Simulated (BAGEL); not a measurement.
**C3H3F2 (SMILES C=C[C](F)F) at UHF/STO-3G (density fitting with qzvpp-jkfit)**

Aim: the vertical doublet–quartet gap of C3H3F2 at UHF/STO-3G (density fitting with qzvpp-jkfit), from 2 runs. 

The calculation is run with BAGEL 1.2.2.

21 further runs of the same task are left out: 5 that didn't finish, 16 set aside as unsound or not needed.

### Step 1. The structure to begin with

C3H3F2: 8 atoms, total charge 0, spin state doublet. As SMILES, `C=C[C](F)F`. The shape is that of a GFN2-xTB optimisation. This is one conformer, not always the lowest.

Bond lengths: C1–C2 1.370 Å, C2–C3 1.369 Å, C3–F4 1.329 Å, C3–F5 1.329 Å, C1–H6 1.073 Å, C1–H7 1.075 Å, C2–H8 1.080 Å. Angles: C1–C2–C3 124.4°, C2–C3–F4 125.4°, C2–C3–F5 124.1°, F4–C3–F5 110.5°, C1–C2–H8 120.5°, C3–C2–H8 115.1°, C2–C1–H6 120.8°, C2–C1–H7 121.1°, H6–C1–H7 118.1°.

### Step 2. The energy at UHF/STO-3G (density fitting with qzvpp-jkfit)

input.json

```json
{ "bagel" : [

{
  "title" : "molecule",
  "basis" : "sto-3g",
  "df_basis" : "qzvpp-jkfit",
  "angstrom" : "true",
  "geometry" : [
    { "atom" : "C", "xyz" : [    0.082710,    0.936920,    0.856750 ] },
    { "atom" : "C", "xyz" : [   -0.184120,   -0.306090,    0.346540 ] },
    { "atom" : "C", "xyz" : [    0.029110,   -0.669280,   -0.956040 ] },
    { "atom" : "F", "xyz" : [    0.518150,    0.121830,   -1.905440 ] },
    { "atom" : "F", "xyz" : [   -0.232480,   -1.876830,   -1.445330 ] },
    { "atom" : "H", "xyz" : [   -0.110070,    1.159850,    1.888550 ] },
    { "atom" : "H", "xyz" : [    0.487090,    1.716220,    0.236660 ] },
    { "atom" : "H", "xyz" : [   -0.590390,   -1.082620,    0.978300 ] }
  ]
},
{
  "title" : "uhf",
  "nopen" : 1
},
{
  "title" : "print",
  "file" : "orbitals.molden",
  "orbitals" : "true"
}

]}
```

Command:

```bash
$ BAGEL_NUM_THREADS=1 BAGEL input.json > input.out
```

Log:

```text
* using 1 threads per process

  ===============================================================
  ===============================================================

  *** Geometry ***

  { "atom" : "C", "xyz" : [      0.156299,      1.770522,      1.619023 ] },
  { "atom" : "C", "xyz" : [     -0.347936,     -0.578426,      0.654866 ] },
  { "atom" : "C", "xyz" : [      0.055010,     -1.264756,     -1.806654 ] },
  { "atom" : "F", "xyz" : [      0.979162,      0.230225,     -3.600760 ] },
  { "atom" : "F", "xyz" : [     -0.439324,     -3.546695,     -2.731278 ] },
  { "atom" : "H", "xyz" : [     -0.208002,      2.191799,      3.568842 ] },
  { "atom" : "H", "xyz" : [      0.920467,      3.243186,      0.447223 ] },
  { "atom" : "H", "xyz" : [     -1.115675,     -2.045855,      1.848719 ] },

  Number of auxiliary basis functions:      433

  Since a DF basis is specified, we compute 2- and 3-index integrals:
    o Being stored without compression. Storage requirement is 0.003 GB

  Number of basis functions:       28
  Number of electrons      :       39

    * METHOD: MOLECULE                             0.13

  *** Open-shell HF ***

  === Nuclear Repulsion ===
   166.0042105140

      * DIIS with orbital gradients will be used.

  === UHF iteration (sto-3g) ===
      0       -309.81566351          0.04330662           0.03
      1       -309.93628655          0.01612016           0.03
      2       -309.95945526          0.00567250           0.02
      3       -309.96605099          0.00151388           0.03
      4       -309.97172572          0.00055730           0.03
      5       -309.97353963          0.00021928           0.03
      6       -309.97405028          0.00006700           0.03
      7       -309.97410890          0.00003610           0.03
      8       -309.97412821          0.00001178           0.03
      9       -309.97412893          0.00000483           0.03
     10       -309.97412902          0.00000127           0.03
     11       -309.97412905          0.00000043           0.02
     12       -309.97412905          0.00000013           0.03
     13       -309.97412905          0.00000004           0.03
     14       -309.97412905          0.00000002           0.03
     15       -309.97412905          0.00000001           0.03
    * SCF iteration converged.

    * S^2 (UHF) is 1.0174

    * Permanent dipole moment:
           (    0.064083,    -0.110945,    -0.394101) a.u.

    * METHOD: UHF                                  0.46

    * METHOD: PRINT                                0.00

  ===============================================================
```

Wall time 0.73 s (1 thread of Arm Neoverse V1, shared host).

### Step 3. The quartet, same level

job.json

```json
{ "bagel": [

{
  "title": "molecule",
  "basis": "sto-3g",
  "df_basis": "qzvpp-jkfit",
  "angstrom": true,
  "geometry": [
    { "atom": "C", "xyz": [    0.082710,    0.936920,    0.856750 ] },
    { "atom": "C", "xyz": [   -0.184120,   -0.306090,    0.346540 ] },
    { "atom": "C", "xyz": [    0.029110,   -0.669280,   -0.956040 ] },
    { "atom": "F", "xyz": [    0.518150,    0.121830,   -1.905440 ] },
    { "atom": "F", "xyz": [   -0.232480,   -1.876830,   -1.445330 ] },
    { "atom": "H", "xyz": [   -0.110070,    1.159850,    1.888550 ] },
    { "atom": "H", "xyz": [    0.487090,    1.716220,    0.236660 ] },
    { "atom": "H", "xyz": [   -0.590390,   -1.082620,    0.978300 ] }
  ]
},
{ "title": "uhf", "nopen": 3 },
{ "title": "print", "file": "orbitals.molden", "orbitals": true }

]}
```

Command:

```bash
$ BAGEL_NUM_THREADS=1 BAGEL job.json > job.out
```

Log:

```text
* using 1 threads per process

  ===============================================================
  ===============================================================

  *** Geometry ***

  { "atom" : "C", "xyz" : [      0.156299,      1.770522,      1.619023 ] },
  { "atom" : "C", "xyz" : [     -0.347936,     -0.578426,      0.654866 ] },
  { "atom" : "C", "xyz" : [      0.055010,     -1.264756,     -1.806654 ] },
  { "atom" : "F", "xyz" : [      0.979162,      0.230225,     -3.600760 ] },
  { "atom" : "F", "xyz" : [     -0.439324,     -3.546695,     -2.731278 ] },
  { "atom" : "H", "xyz" : [     -0.208002,      2.191799,      3.568842 ] },
  { "atom" : "H", "xyz" : [      0.920467,      3.243186,      0.447223 ] },
  { "atom" : "H", "xyz" : [     -1.115675,     -2.045855,      1.848719 ] },

  Number of auxiliary basis functions:      433

  Since a DF basis is specified, we compute 2- and 3-index integrals:
    o Being stored without compression. Storage requirement is 0.003 GB

  Number of basis functions:       28
  Number of electrons      :       39

    * METHOD: MOLECULE                             0.13

  *** Open-shell HF ***

  === Nuclear Repulsion ===
   166.0042105140

      * DIIS with orbital gradients will be used.

  === UHF iteration (sto-3g) ===
      0       -309.68128004          0.03297156           0.03
      1       -309.75858778          0.00790810           0.03
      2       -309.76488519          0.00267533           0.03
      3       -309.76598784          0.00117145           0.03
      4       -309.76657803          0.00039376           0.03
      5       -309.76668142          0.00003340           0.03
      6       -309.76668562          0.00000650           0.03
      7       -309.76668644          0.00000241           0.03
      8       -309.76668675          0.00000122           0.03
      9       -309.76668685          0.00000019           0.03
     10       -309.76668685          0.00000004           0.03
     11       -309.76668685          0.00000002           0.03
     12       -309.76668685          0.00000000           0.03
    * SCF iteration converged.

    * S^2 (UHF) is 3.7753

    * Permanent dipole moment:
           (    0.081003,    -0.153482,    -0.511073) a.u.

    * METHOD: UHF                                  0.40

    * METHOD: PRINT                                0.00

  ===============================================================
```

Wall time 0.66 s (1 thread of Arm Neoverse V1, shared host).

### Step 4. Outcome

At UHF/STO-3G (density fitting with qzvpp-jkfit):

```
                                        quantity          value
                           doublet: total energy  -309.97413 Eh
                          doublet: dipole moment         1.05 D
                                   doublet: ⟨S²⟩          1.017
                           quartet: total energy  -309.76669 Eh
                          quartet: dipole moment         1.37 D
                                   quartet: ⟨S²⟩          3.775
vertical energy of the quartet above the doublet       5.645 eV
```

In words: At this shape the quartet lies 5.64 eV (545 kJ/mol) above the doublet. In a minimal basis such a difference can be off by several eV, whatever the method. ⟨S²⟩ (doublet) is 1.02 where a pure doublet has 0.75: the reference is spin-contaminated.
